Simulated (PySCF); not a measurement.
Gas-phase reaction: 2 C₂H₃ (vinyl) → C₄H₆ (cyclic)

Computed with PySCF and rigid-rotor harmonic-oscillator thermochemistry at 1 bar. The comparison is the NASA 1993 polynomial table, which mixes measured and estimated data. 6-31G* has spherical d functions here. Open shells (unrestricted): C₂H₃ (vinyl) (multiplicity 2); the rest are closed-shell singlets. B3LYP is the form with VWN-RPA correlation. The table's entry may be an old estimate for C₂H₃ (vinyl), C₄H₆ (cyclic) (not checked at source).

B3LYP/6-31G* gives ΔH°(298 K) = -423.7 kJ.

**Question.** What does PBE0/def2-TZVP give, and where does the table lie?

**Answer.** PBE0/def2-TZVP: -435.1 kJ. Table: -442.8 kJ.
